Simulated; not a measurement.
**SiNH4 (quartet): trial inputs and their diagnosis at distance Si1–H5 along a hydrogen transfer = 1.733 Å**

2 inputs are run for SiNH4 (quartet) as typed; the log has to tell whether the result can be used and what must change.

Program: an electronic-structure code, Gaussian basis. Level of theory: the settings change from run to run. These are calculated values, not measurements.

9 further runs of the same task are left out: 1 for a mislabelled method, 8 that didn't finish.

## 1. The system

The geometry derives from fragments relaxed apart (PBE0/def2-TZVP) and kept rigid, so it is no stationary point. A hydrogen atom is moved between rigid fragments.

6 atoms, charge 0, spin multiplicity 4.

Atoms are counted from 1 here; the program's logs count them from 0.

Bond lengths: Si1–H2 1.485 Å, Si1–H3 1.485 Å, Si1–H4 1.485 Å, H5–N6 1.140 Å. Angles: H2–Si1–H3 109.5°, H2–Si1–H4 109.5°, H3–Si1–H4 109.5°.

## 2. Attempt 1

in.yaml

```yaml
crystal:
  periodic: [false, false, false]
  atoms:
    - {symbol: Si, position_ang: [-0.877887, 0.000000, 0.000000]}
    - {symbol: H, position_ang: [-1.372758, 1.399708, 0.000000]}
    - {symbol: H, position_ang: [-1.372758, -0.699854, 1.212183]}
    - {symbol: H, position_ang: [-1.372758, -0.699854, -1.212183]}
    - {symbol: H, position_ang: [0.855113, 0.000000, 0.000000]}
    - {symbol: N, position_ang: [1.995113, 0.000000, 0.000000]}
basis:
  gaussian: {orbitals: 6-31G, fitting: {mean_field: def2-universal-jkfit}}
magnetization: {spin_polarized: false, initial_magnetization: 3}
correlation: {method: fic_mrcisd_q, electrons: outside_noble_gas, active_space: {window: {electrons: 5, orbitals: 5}, states: [{multiplicity: 4, weights: [0]}]}}
```

Launch:

```sh
dft run in.yaml --threads 1 --pin off --events-out ev --progress --plain --max-ram 2393MiB
```

Log:

```text
Error: set 0 asks for 1 states and needs as many positive weights; it has [0.0]
```

Run time: 0.03 s. Hardware: 1 thread of Arm Neoverse V2, shared host.

**Diagnosis.** The run was refused. The list of states asked for (weights, spin or count) can't be met. Cure: mend what the message names.

## 3. Attempt 2

in.yaml

```yaml
crystal:
  periodic: [false, false, false]
  atoms:
    - {symbol: Si, position_ang: [-0.877887, 0.000000, 0.000000]}
    - {symbol: H, position_ang: [-1.372758, 1.399708, 0.000000]}
    - {symbol: H, position_ang: [-1.372758, -0.699854, 1.212183]}
    - {symbol: H, position_ang: [-1.372758, -0.699854, -1.212183]}
    - {symbol: H, position_ang: [0.855113, 0.000000, 0.000000]}
    - {symbol: N, position_ang: [1.995113, 0.000000, 0.000000]}
basis:
  gaussian: {orbitals: "6-31G*", fitting: {mean_field: def2-universal-jkfit}}
magnetization: {spin_polarized: false, initial_magnetization: 3}
correlation: {method: mp4, electrons: all}
```

Same command.

Log:

```text
Error: YAML parse error: error: line 13 column 23: unknown variant `mp4`, expected one of mp2, rpa, ccsd, ccsd_t, bccd, bccd_t, ccsdt, ccsdt_q, ccsdt_q_b, ccsdtq, fci, sc_nevpt2, fic_nevpt4_sd, fic_mrcisd_q, fic_mrcisd_q_relaxed
  --> <input>:13:23
   |
11 |   gaussian: {orbitals: "6-31G*", fitting: {mean_field: def2-universal-jkfit}}
12 | magnetization: {spin_polarized: false, initial_magnetization: 3}
13 | correlation: {method: mp4, electrons: all}
   |                       ^ unknown variant `mp4`, expected one of mp2, rpa, ccsd, ccsd_t, bccd, bccd_t, ccsdt, ccsdt_q, ccsdt_q_b, ccsdtq, fci, sc_nevpt2, fic_nevpt4_sd, fic_mrcisd_q, fic_mrcisd_q_relaxed
```

Run time: 0.03 s. Hardware: 1 thread of Arm Neoverse V2, shared host.

Diagnosis: The run was refused. The method's name isn't one that the program knows. Fix: name one from the list in the message.

## 4. Summary

| attempt | level | ended | cause | time |
| --- | --- | --- | --- | --- |
| 1 | MRCISD+Q(5,5)/6-31G | refused | the list of states asked for (weights, spin or count) can't be met | 0.03 s |
| 2 | 'mp4'/6-31G* | refused | the method's name isn't one that the program knows | 0.03 s |

2 refused.
